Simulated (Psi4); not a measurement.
# C3H4F2 (SMILES C/C(F)=C\F) at BLYP/6-31G(d) (spherical functions)

What is the vertical ionisation energy of C3H4F2 at BLYP/6-31G* (spherical functions)? 

The calculation is run with Psi4 1.11.

1 further run of the same task is left out (set aside as unsound or not needed).

**1. The structure to begin with**

C3H4F2: 9 atoms, total charge 0, spin state singlet. As SMILES, `C/C(F)=C\F`. Geometry: relaxed at PBE0-D4/def2-TZVP.

Bond lengths: C1–C2 1.476 Å, C2–F3 1.346 Å, C2–C4 1.323 Å, C4–F5 1.339 Å, C1–H6 1.089 Å, C1–H7 1.093 Å, C1–H8 1.093 Å, C4–H9 1.082 Å. Some angles: C1–C2–F3 114.4°, C1–C2–C4 128.4°, F3–C2–C4 117.1°, C2–C4–F5 120.9°, C2–C1–H6 110.3°, C2–C1–H7 110.4°, C2–C1–H8 110.3°, C2–C4–H9 124.5°, F5–C4–H9 114.6°, H6–C1–H7 109.0°.

**2. Energy and forces at BLYP/6-31G(d) (spherical functions)**

job.dat reads:

```
memory 2200 MB

molecule system {
  0 1
  C     -0.15798110    -1.71133598    -1.33622534
  C      0.87607703     0.36622892     0.20957063
  F      3.40887696     0.57939003     0.12698960
  C     -0.36055974     2.00651120     1.63404618
  F     -2.88353309     1.92411914     1.81942831
  H     -2.20890087    -1.76519317    -1.17786629
  H      0.61283818    -3.52377230    -0.71204880
  H      0.35715824    -1.45527809    -3.32081572
  H      0.52326516     3.49202491     2.72479610
  units bohr
  symmetry c1
}

set basis 6-31G*
set puream true
set e_convergence 1e-09
set d_convergence 1e-08
set scf_type pk
set dft_radial_points 99
set dft_spherical_points 590

E, wfn = gradient('blyp', return_wfn=True)
oeprop(wfn, 'MAYER_INDICES', 'DIPOLE', 'QUADRUPOLE', title='BLYP')
print_variables()
```

On the command line:

```console
$ psi4 -i job.dat -o job.out -n 1
```

job.out:

```text
[...]
  Running in c1 symmetry.
[...]
  Nuclear repulsion =  172.975178916592711
[...]
  Multiplicity = 1
[...]
  Nalpha       = 20
  Nbeta        = 20
[...]
    Number of basis functions: 78
[...]
   @RKS iter   1:  -315.99897182214954   -9.79397e-02   9.44824e-03 ADIIS/DIIS
[...]
   @RKS iter  12:  -316.28293859527628   -5.17275e-12   7.84223e-09 DIIS
[...]
    Orbital Energies [Eh]
    ---------------------
    Doubly Occupied:
       1A    -24.301333     2A    -24.298605     3A     -9.991110
       4A     -9.981173     5A     -9.922194     6A     -1.104518
       7A     -1.099730     8A     -0.707524     9A     -0.632762
      10A     -0.516419    11A     -0.469666    12A     -0.452031
      13A     -0.409361    14A     -0.392550    15A     -0.370195
      16A     -0.354848    17A     -0.346145    18A     -0.323999
      19A     -0.291526    20A     -0.189285
[...]
  @RKS Final Energy:  -316.28293859527628
   => Energetics <=
    Nuclear Repulsion Energy =            172.9751789165927107
    One-Electron Energy =                -778.4280866558169691
    Two-Electron Energy =                 327.8393229918906968
    DFT Exchange-Correlation Energy =     -38.6693538479427517
    Empirical Dispersion Energy =           0.0000000000000000
    VV10 Nonlocal Energy =                  0.0000000000000000
    Total Energy =                       -316.2829385952762777
[...]
  -Total Gradient:
     Atom            X                  Y                   Z
    ------   -----------------  -----------------  -----------------
       1        0.003142339348     0.002853150398     0.002024704125
       2        0.000352378870     0.006103411319     0.004814829716
       3       -0.023426734923    -0.001425401798     0.001191686543
       4       -0.003032358969    -0.010223763681    -0.007805822979
       5        0.023140049277    -0.000408006938    -0.002623187648
       6        0.007071933842     0.000873464498    -0.000005769600
       7       -0.002262185830     0.007154482661    -0.001118931325
       8       -0.001401998704     0.000369660682     0.007371949134
       9       -0.003571035818    -0.005286358546    -0.003842252473
[...]
 Multipole Moments:
 ------------------------------------------------------------------------------------
     Multipole            Electronic (a.u.)      Nuclear  (a.u.)        Total (a.u.)
 ------------------------------------------------------------------------------------
 L = 1.  Multiply by 2.5417464519 to convert [e a0] to [Debye]
 Dipole X            :          0.7622965           -0.7884857           -0.0261893
 Dipole Y            :          3.3460069           -3.5230051           -0.1769982
 Dipole Z            :          2.5795996           -2.7174307           -0.1378311
 Magnitude           :                                                    0.2258576
 L = 2.  Multiply by 1.3450342976 to convert [e a0^2] to [Debye ang]
 Quadrupole XX       :       -212.6423606          189.6754823          -22.9668783
 Quadrupole XY       :         34.0330128          -33.4145449            0.6184679
[...]
```

Run time: 13 s. Hardware: 1 thread of Intel Xeon 6975P-C (Granite Rapids), shared host; peak memory 1.3 GiB.

**3. The doublet cation: a single-point energy at UBLYP/6-31G(d) (spherical functions)**

job.py reads:

```python
import psi4

psi4.set_memory(2200000000)
psi4.set_num_threads(1)
psi4.core.set_output_file('run.log', False)

molecule = psi4.geometry("""
1 2
C     -0.083600    -0.905600    -0.707100
C      0.463600     0.193800     0.110900
F      1.803900     0.306600     0.067200
C     -0.190800     1.061800     0.864700
F     -1.525900     1.018200     0.962800
H     -1.168900    -0.934100    -0.623300
H      0.324300    -1.864700    -0.376800
H      0.189000    -0.770100    -1.757300
H      0.276900     1.847900     1.441900
symmetry c1
no_reorient
no_com
""")

psi4.set_options({
    'basis': '6-31G*',
    'reference': 'uks',
    'puream': True,
    'e_convergence': 1e-09,
    'd_convergence': 1e-08,
    'scf_type': 'pk',
    'dft_radial_points': 99,
    'dft_spherical_points': 590,
    'maxiter': 100,
})

result, w = psi4.energy('BLYP', return_wfn=True)
psi4.oeprop(w, 'MAYER_INDICES', 'DIPOLE', 'QUADRUPOLE', title='BLYP')
print(f'BLYP energy: {result:.10f} Eh')
```

On the command line:

```console
$ python job.py
```

run.log:

```text
[...]
  Running in c1 symmetry.
[...]
  Nuclear repulsion =  172.975178843140867
[...]
  Multiplicity = 2
[...]
  Nalpha       = 20
  Nbeta        = 19
[...]
    Number of basis functions: 78
[...]
   @UKS iter   1:  -315.75302784289602    1.48004e-01   7.99920e-03 DIIS/ADIIS
[...]
   @UKS iter  14:  -315.95572463122255   -1.13687e-12   4.70730e-09 DIIS
[...]
   @S^2 Observed:                7.511807871E-01
[...]
    Orbital Energies [Eh]
    ---------------------
    Alpha Occupied:
       1A    -24.607788     2A    -24.595486     3A    -10.315429
       4A    -10.309028     5A    -10.153860     6A     -1.398921
       7A     -1.387987     8A     -1.010093     9A     -0.900013
      10A     -0.794899    11A     -0.754549    12A     -0.729660
      13A     -0.700969    14A     -0.659555    15A     -0.658251
      16A     -0.604319    17A     -0.593125    18A     -0.584886
      19A     -0.564425    20A     -0.500416
    Alpha Virtual:
      21A     -0.295158    22A     -0.218531    23A     -0.124316
      24A     -0.106996    25A     -0.075186    26A     -0.057641
[...]
  @UKS Final Energy:  -315.95572463122255
   => Energetics <=
    Nuclear Repulsion Energy =            172.9751788431408670
    One-Electron Energy =                -767.3565292602696672
    Two-Electron Energy =                 316.6949335365769116
    DFT Exchange-Correlation Energy =     -38.2693077506706558
    Empirical Dispersion Energy =           0.0000000000000000
    VV10 Nonlocal Energy =                  0.0000000000000000
    Total Energy =                       -315.9557246312225516
[...]
 Multipole Moments:
 ------------------------------------------------------------------------------------
     Multipole            Electronic (a.u.)      Nuclear  (a.u.)        Total (a.u.)
 ------------------------------------------------------------------------------------
 L = 1.  Multiply by 2.5417464519 to convert [e a0] to [Debye]
 Dipole X            :         -6.0408185            6.1576726            0.1168541
 Dipole Y            :        -22.7437141           23.2477887            0.5040747
 Dipole Z            :        -17.6816648           18.0761753            0.3945104
 Magnitude           :                                                    0.6506801
 L = 2.  Multiply by 1.3450342976 to convert [e a0^2] to [Debye ang]
 Quadrupole XX       :       -208.3612374          190.6078631          -17.7533743
 Quadrupole XY       :         29.9419600          -29.9051842            0.0367758
[...]
```

The script printed:

```text
BLYP energy: -315.9557246312 Eh
```

Wall time 20 s (1 thread of Intel Xeon 6975P-C (Granite Rapids), shared host); peak memory 1.3 GiB.

**4. What came out**

At BLYP/6-31G* (spherical functions):

| quantity | value |
| --- | --- |
| singlet C3H4F2: total energy | -316.28294 Eh |
| singlet C3H4F2: dipole moment | 0.57 D |
| singlet C3H4F2: HOMO energy | -5.15 eV |
| singlet C3H4F2: LUMO energy | 0.28 eV |
| singlet C3H4F2: HOMO–LUMO gap | 5.43 eV |
| singlet C3H4F2: largest force on an atom | 1.208 eV/Å |
| doublet cation: total energy | -315.95572 Eh |
| doublet cation: HOMO energy (highest over α and β) | -13.62 eV |
| doublet cation: LUMO energy (lowest over α and β) | -12.61 eV |
| doublet cation: ⟨S²⟩ | 0.751 |
| vertical ionisation energy (to the doublet cation) | 8.904 eV |

In words: The vertical ionisation energy comes to 8.90 eV (859 kJ/mol). The largest force (singlet C3H4F2) is 1.21 eV/Å: the shape isn't a stationary point for this species at this level. −ε(HOMO) before ionisation, 5.15 eV, is 3.75 eV below this ionisation energy.
